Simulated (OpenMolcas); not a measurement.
**singlet CH2O at 5 levels**

Wanted: a comparison of 5 runs (HF/STO-3G, B2PLYP/STO-3G, PBE0/STO-3G, r2SCAN/STO-3G, MP2/STO-3G) of singlet CH2O. 

The calculation is run with OpenMolcas 26.06.

1 further run of the same task is left out (for a known fault of the program).

**1. The system as given**

CH2O: 4 atoms, total charge 0, spin state singlet. SMILES of the parent species: `[CH2][O]`. Geometry: relaxed at GFN2-xTB. That shape belongs to the parent species and isn't relaxed for this state.

Bond lengths: C1–O2 1.274 Å, C1–H3 1.103 Å, C1–H4 1.103 Å. Angles: O2–C1–H3 116.8°, O2–C1–H4 116.8°, H3–C1–H4 107.0°.

**2. The energy at HF/STO-3G (run 1)**

Input file coord.xyz:

```xyz
4

C      0.053560    -0.032980    -0.216490
O      0.971140     0.673500     0.315200
H     -0.951980     0.417180    -0.270270
H     -0.072720    -1.057700     0.171560
```

Input file test.input:

```
&gateway
  baslib
  $CurrDir
  coord
  coord.xyz
  basis
  STO-3G
  group
  NoSym

&seward

&scf
  thresholds
  1e-10 1e-07 1e-07 1e-05
  prorbitals
  1 1
```

The basis set STO-3G is read from a file made from the Basis Set Exchange's data (not shown).

Started as:

```sh
$ export MOLCAS_MEM=1860
$ pymolcas test.input > test.log
```

The program printed:

```text
--- Start Module: gateway ---
[...]
--- Stop Module: gateway /rc=_RC_ALL_IS_WELL_ ---
--- Start Module: seward ---
[...]
      Basis functions           12
--- Stop Module: seward /rc=_RC_ALL_IS_WELL_ ---
--- Start Module: scf ---
[...]
       Convergence after  13 Iterations
[...]
::    Total SCF energy                               -112.3194350132
[...]
      Total spin, S                                     0.0000000000
[...]
      Total electronic charge=   16.000000
      Total            charge=   -0.000000
[...]
      Dipole Moment (debye):
      Origin of the operator (angstrom)=    0.5046    0.3243    0.0781
                   X= -1.1639E+00               Y= -7.6865E-01               Z= -2.4869E-01           Total=  1.4168E+00
      Quadrupole Moment (debye*angstrom):
[...]
--- Stop Module: scf /rc=_RC_ALL_IS_WELL_ ---
[...]
```

Run time: 1.6 s. Hardware: 1 thread of Arm Neoverse V1, shared host; peak memory 0.37 GiB.

**3. A single-point energy at B2PLYP/STO-3G (run 2)**

coord.xyz is that of step 2.

Input file test.inp:

```
>>> EXPORT MOLCAS_PRINT=2

&GATEWAY
  BasLib=$CurrDir
  Coord=coord.xyz
  Basis=STO-3G
  Group=NoSym

&SEWARD
  GridInput
  Grid=UltraFine
  End of Grid

&SCF
  KSDFT=B2PLYP_SCF
  Thresholds=1e-10 1e-07 1e-07 1e-05
  PrOrbitals=1 1

&MBPT2
  Frozen=2
```

The basis set STO-3G is read from a file made from the Basis Set Exchange's data (not shown).

Started as:

```sh
$ export MOLCAS_MEM=1860
$ pymolcas test.inp > test.log
```

The program printed:

```text
--- Start Module: gateway ---
[...]
--- Stop Module: gateway /rc=_RC_ALL_IS_WELL_ ---
[...]
      Basis functions           12
[...]
--- Start Module: scf ---
[...]
       Convergence after  12 Iterations
[...]
::    Total KS-DFT energy                            -112.7263070475
[...]
      Total spin, S                                     0.0000000000
[...]
      Total electronic charge=   16.000000
      Total            charge=   -0.000000
[...]
      Dipole Moment (debye):
      Origin of the operator (angstrom)=    0.5046    0.3243    0.0781
                   X= -1.0978E+00               Y= -7.2104E-01               Z= -2.2140E-01           Total=  1.3319E+00
      Quadrupole Moment (debye*angstrom):
[...]
--- Stop Module: scf /rc=_RC_ALL_IS_WELL_ ---
[...]
--- Start Module: mbpt2 ---
[...]
 ###    WARNING: MP2 implementation intended for RHF references only         ###
 ###############################################################################
MBPT2 WARNING: Reference function according to RunFile:KS-DFT
I'll assume you know what you're doing and continue
WARNING!
Default frozen orbitals as non valence orbitals is overwritten by user input.
Default values:   2
[...]
       Reference weight ( Cref**2 )         =        0.88925
::    Total MBPT2 energy                             -112.9006185261
[...]
      Total MBPT2 calculations                           0.04      0.04
--- Stop Module: mbpt2 /rc=_RC_ALL_IS_WELL_ ---
[...]
```

Run time: 3.6 s. Hardware: 1 thread of Arm Neoverse V1, shared host; peak memory 0.37 GiB.

**4. A single-point energy at PBE0/STO-3G (run 3)**

coord.xyz is that of step 3.

Input file test.input:

```
>>> EXPORT MOLCAS_PRINT=2

&GATEWAY
  BASLIB=$CurrDir
  COORD=coord.xyz
  BASIS=STO-3G
  GROUP=NoSym

&SEWARD
  GRIDINPUT
  Grid=UltraFine
  End of Grid

&SCF
  KSDFT=PBE0
  THRESHOLDS=1e-10 1e-07 1e-07 1e-05
  PRORBITALS=1 1
```

The basis set STO-3G is read from a file made from the Basis Set Exchange's data (not shown).

Started as:

```sh
$ export MOLCAS_MEM=1860
$ pymolcas test.input > test.log
```

The program printed:

```text
--- Start Module: gateway ---
[...]
--- Stop Module: gateway /rc=_RC_ALL_IS_WELL_ ---
--- Start Module: seward ---
[...]
      Basis functions           12
--- Stop Module: seward /rc=_RC_ALL_IS_WELL_ ---
--- Start Module: scf ---
[...]
       Convergence after  13 Iterations
[...]
::    Total KS-DFT energy                            -112.8194922924
[...]
      Total spin, S                                     0.0000000000
[...]
      Total electronic charge=   16.000000
      Total            charge=   -0.000000
[...]
      Dipole Moment (debye):
      Origin of the operator (angstrom)=    0.5046    0.3243    0.0781
                   X= -1.0545E+00               Y= -6.8903E-01               Z= -2.0077E-01           Total=  1.2755E+00
      Quadrupole Moment (debye*angstrom):
[...]
--- Stop Module: scf /rc=_RC_ALL_IS_WELL_ ---
[...]
```

Wall time 3.9 s (1 thread of Arm Neoverse V1, shared host); peak memory 0.37 GiB.

Run 4 isn't shown in full; the table further down has it.

**5. A single-point energy at MP2/STO-3G (run 5)**

coord.xyz is that of step 4.

Input file test.input:

```
&GATEWAY
 BASLIB=$CurrDir
 COORD=coord.xyz
 BASIS=STO-3G
 GROUP=NoSym

&SEWARD

&SCF
 THRESHOLDS=1e-10 1e-07 1e-07 1e-05
 PRORBITALS=1 1

&MBPT2
 FROZEN=2
```

The basis set STO-3G is read from a file made from the Basis Set Exchange's data (not shown).

Started as:

```sh
$ export MOLCAS_MEM=1860
$ pymolcas test.input > test.log
```

The program printed:

```text
--- Start Module: gateway ---
[...]
--- Stop Module: gateway /rc=_RC_ALL_IS_WELL_ ---
[...]
      Basis functions           12
[...]
--- Start Module: scf ---
[...]
       Convergence after  13 Iterations
[...]
::    Total SCF energy                               -112.3194350132
[...]
      Total spin, S                                     0.0000000000
[...]
      Total electronic charge=   16.000000
      Total            charge=   -0.000000
[...]
      Dipole Moment (debye):
      Origin of the operator (angstrom)=    0.5046    0.3243    0.0781
                   X= -1.1639E+00               Y= -7.6865E-01               Z= -2.4869E-01           Total=  1.4168E+00
      Quadrupole Moment (debye*angstrom):
[...]
--- Stop Module: scf /rc=_RC_ALL_IS_WELL_ ---
--- Start Module: mbpt2 ---
[...]
WARNING!
Default frozen orbitals as non valence orbitals is overwritten by user input.
Default values:   2
[...]
       Reference weight ( Cref**2 )         =        0.93658
::    Total MBPT2 energy                             -112.4489226446
[...]
      Total MBPT2 calculations                           0.04      0.03
--- Stop Module: mbpt2 /rc=_RC_ALL_IS_WELL_ ---
[...]
```

Wall time 1.6 s (1 thread of Arm Neoverse V1, shared host); peak memory 0.37 GiB.

**6. The series**

| run | level | frozen core orbitals | integration grid | energy (Eh) | dipole moment (D) of the reference | HOMO energy (eV) | LUMO energy (eV) | wall time |
| --- | --- | --- | --- | --- | --- | --- | --- | --- |
| 1 | HF/STO-3G | – | – | -112.319435 | 1.42 | -9.71 | 6.18 | 1.6 s |
| 2 | B2PLYP/STO-3G | 2 | UltraFine | -112.773371 | 1.33 | -6.59 | 2.88 | 3.6 s |
| 3 | PBE0/STO-3G | – | UltraFine | -112.819492 | 1.28 | -4.61 | 0.94 | 3.9 s |
| 4 | r2SCAN/STO-3G | – | UltraFine | -112.889204 | 1.24 | -3.09 | -0.33 | 4.5 s |
| 5 | MP2/STO-3G | 2 | – | -112.448923 | 1.42 | -9.71 | 6.18 | 1.6 s |

**7. Results**

```
                                          quantity          value
                               run 5: total energy  -112.44892 Eh
         run 5: dipole moment (mean-field density)         1.42 D
        run 5: HOMO energy (Hartree–Fock orbitals)       -9.71 eV
        run 5: LUMO energy (Hartree–Fock orbitals)        6.18 eV
      run 5: HOMO–LUMO gap (Hartree–Fock orbitals)       15.89 eV
run 5: correlation energy (2 core orbitals frozen)     -129.5 mEh
```

**Reading.** Over runs 1, 2, 3, 4 the dipole moment (its size) runs from 1.24 D (r2SCAN/STO-3G) to 1.42 D (HF/STO-3G). Over runs 1, 2, 3, 4 the HOMO–LUMO gap runs from 2.75 eV (r2SCAN/STO-3G) to 15.89 eV (HF/STO-3G). Exact exchange widens orbital gaps. For B2PLYP the log adds the whole second-order term; the table takes 0.27 of it, as the functional is defined. Totals of different functionals can't be ranked against each other. In runs 1, 2, 3, 4, 5 the basis is minimal, so the values are rough. All runs together took 15 s, the longest 4.5 s.
